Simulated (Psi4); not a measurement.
# U-r2SCAN/cc-pVTZ run of PH (SMILES [PH])

What is the energy change on altering one bond length of PH at U-r2SCAN/cc-pVTZ? 

The results are computed with Psi4 1.11.

2 further runs of the same task are left out: 1 that didn't finish, 1 set aside as unsound or not needed.

### Step 1. Starting point

PH: 2 atoms, total charge 0, spin state triplet. SMILES: `[PH]`. The coordinates come from a PBE0-D4/def2-TZVP relaxation.

Bond lengths: P1–H2 1.428 Å.

### Step 2. Energy and gradient at U-r2SCAN/cc-pVTZ

hp.xyz

```xyz
2
HP
P      0.000000     0.000000    -0.014610
H      0.000000     0.000000     1.413680
```

hp.py

```python
import psi4

psi4.set_memory('1600 MB')
psi4.set_num_threads(1)
psi4.core.set_output_file('hp.out', False)

with open('hp.xyz') as f:
    atoms = ''.join(f.readlines()[2:])
m = psi4.geometry('0 3\n' + atoms + 'symmetry c1')

psi4.set_options({
    'reference': 'uks',
    'puream': True,
    'e_convergence': 1e-09,
    'd_convergence': 1e-08,
    'scf_type': 'pk',
    'dft_radial_points': 99,
    'dft_spherical_points': 590,
    'maxiter': 100,
})

e = psi4.gradient('r2scan/cc-pVTZ', molecule=m)
print('gradient / Eh bohr^-1')
print(e.np.round(6))
```

Started as:

```console
$ python hp.py
```

hp.out:

```text
[...]
  Running in c1 symmetry.
[...]
  Nuclear repulsion =    5.557455530774563
[...]
  Multiplicity = 3
[...]
  Nalpha       = 9
  Nbeta        = 7
[...]
    Number of basis functions: 48
[...]
   @UKS iter   1:  -341.83728290365792   -3.07701e-01   5.15033e-03 ADIIS/DIIS
[...]
   @UKS iter  10:  -341.86229039614648   -5.91172e-12   8.56486e-09 DIIS
[...]
   @S^2 Observed:                2.012785789E+00
[...]
    Orbital Energies [Eh]
    ---------------------
    Alpha Occupied:
       1A    -76.807833     2A     -6.498770     3A     -4.647300
       4A     -4.647300     5A     -4.639432     6A     -0.594549
       7A     -0.323400     8A     -0.241440     9A     -0.241440
    Alpha Virtual:
      10A      0.017000    11A      0.170566    12A      0.227440
      13A      0.227440    14A      0.231184    15A      0.231184
      16A      0.273177    17A      0.273177    18A      0.273194
      19A      0.410099    20A      0.556537    21A      0.814430
      22A      0.814430    23A      1.096655    24A      1.232998
      25A      1.233000    26A      1.241353    27A      1.241353
[...]
  @UKS Final Energy:  -341.86229039614648
   => Energetics <=
    Nuclear Repulsion Energy =              5.5574555307745630
    One-Electron Energy =                -483.2430661623627657
    Two-Electron Energy =                 159.3481639737347564
    DFT Exchange-Correlation Energy =     -23.5248437382930540
    Empirical Dispersion Energy =           0.0000000000000000
    VV10 Nonlocal Energy =                  0.0000000000000000
    Total Energy =                       -341.8622903961464772
[...]
 Multipole Moments:
 ------------------------------------------------------------------------------------
     Multipole            Electronic (a.u.)      Nuclear  (a.u.)        Total (a.u.)
 ------------------------------------------------------------------------------------
 L = 1.  Multiply by 2.5417464519 to convert [e a0] to [Debye]
 Dipole X            :         -0.0000000            0.0000000           -0.0000000
 Dipole Y            :          0.0000000            0.0000000            0.0000000
 Dipole Z            :         -1.1331877            1.3381952            0.2050075
 Magnitude           :                                                    0.2050075
[...]
  -Total Gradient:
     Atom            X                  Y                   Z
    ------   -----------------  -----------------  -----------------
       1        0.000000000000     0.000000000000     0.000357106402
       2       -0.000000000000     0.000000000000    -0.000554268986
[...]
```

The script printed:

```text
gradient / Eh bohr^-1
[[ 0.        0.        0.000357]
 [-0.        0.       -0.000554]]
```

It took 10 s on 1 thread of Intel Xeon Platinum 8488C (Sapphire Rapids), shared host; peak memory 0.79 GiB.

### Step 3. The distorted shape at the same level

calc.inp

```
memory 1600 mb

molecule mol {
  0 3
  P      0.000000     0.000000    -0.228820
  H      0.000000     0.000000     1.413680
  symmetry c1
  no_reorient
  no_com
}

set {
  reference            uks
  puream               true
  e_convergence        1e-09
  d_convergence        1e-08
  scf_type             pk
  dft_radial_points    99
  dft_spherical_points 590
  maxiter              100
}

E, wfn = gradient("r2scan/cc-pVTZ", return_wfn=True)
print_variables()
```

Started as:

```console
$ psi4 -n 1 calc.inp calc.out
```

calc.out:

```text
[...]
  Running in c1 symmetry.
[...]
  Nuclear repulsion =    4.832668590593608
[...]
  Multiplicity = 3
[...]
  Nalpha       = 9
  Nbeta        = 7
[...]
    Number of basis functions: 48
[...]
   @UKS iter   1:  -341.82986243181779   -3.54196e-01   4.76880e-03 DIIS/ADIIS
[...]
   @UKS iter  10:  -341.85030053382314   -2.72848e-12   8.37496e-09 DIIS
[...]
   @S^2 Observed:                2.013311018E+00
[...]
    Orbital Energies [Eh]
    ---------------------
    Alpha Occupied:
       1A    -76.822428     2A     -6.510094     3A     -4.658381
       4A     -4.658381     5A     -4.652019     6A     -0.577720
       7A     -0.311725     8A     -0.242939     9A     -0.242939
    Alpha Virtual:
      10A     -0.028692    11A      0.187880    12A      0.226399
      13A      0.226399    14A      0.229280    15A      0.229280
      16A      0.266748    17A      0.271023    18A      0.271023
      19A      0.391194    20A      0.499224    21A      0.760617
      22A      0.760617    23A      1.092083    24A      1.228516
      25A      1.228517    26A      1.246409    27A      1.246409
[...]
  @UKS Final Energy:  -341.85030053382314
   => Energetics <=
    Nuclear Repulsion Energy =              4.8326685905936078
    One-Electron Energy =                -481.7358582698108762
    Two-Electron Energy =                 158.5258325925455551
    DFT Exchange-Correlation Energy =     -23.4729434471514011
    Empirical Dispersion Energy =           0.0000000000000000
    VV10 Nonlocal Energy =                  0.0000000000000000
    Total Energy =                       -341.8503005338231446
[...]
 Multipole Moments:
 ------------------------------------------------------------------------------------
     Multipole            Electronic (a.u.)      Nuclear  (a.u.)        Total (a.u.)
 ------------------------------------------------------------------------------------
 L = 1.  Multiply by 2.5417464519 to convert [e a0] to [Debye]
 Dipole X            :          0.0000000            0.0000000            0.0000000
 Dipole Y            :         -0.0000000            0.0000000           -0.0000000
 Dipole Z            :          3.9031680           -3.8146390            0.0885291
 Magnitude           :                                                    0.0885291
[...]
  -Total Gradient:
     Atom            X                  Y                   Z
    ------   -----------------  -----------------  -----------------
       1        0.000000000000     0.000000000001    -0.050905875408
       2        0.000000000000     0.000000000000     0.050388678531
[...]
```

Wall time 9.9 s (1 thread of Intel Xeon Platinum 8488C (Sapphire Rapids), shared host); peak memory 0.79 GiB.

### Step 4. Results

At U-r2SCAN/cc-pVTZ:

```
                                                         quantity          value
                                        first shape: total energy  -341.86229 Eh
                                       first shape: dipole moment         0.52 D
                  first shape: HOMO energy (highest over α and β)       -6.57 eV
                   first shape: LUMO energy (lowest over α and β)       -3.42 eV
                                                first shape: ⟨S²⟩          2.013
                            first shape: largest force on an atom     0.029 eV/Å
                                    distorted shape: total energy  -341.85030 Eh
                                   distorted shape: dipole moment         0.23 D
              distorted shape: HOMO energy (highest over α and β)       -6.61 eV
               distorted shape: LUMO energy (lowest over α and β)       -3.47 eV
                                            distorted shape: ⟨S²⟩          2.013
                        distorted shape: largest force on an atom     2.618 eV/Å
energy change with the P1–H2 bond stretched from 1.428 to 1.643 Å       0.326 eV
```

In words: With the P1–H2 bond stretched from 1.428 to 1.643 Å the energy rises by 0.33 eV (7.5 kcal/mol).
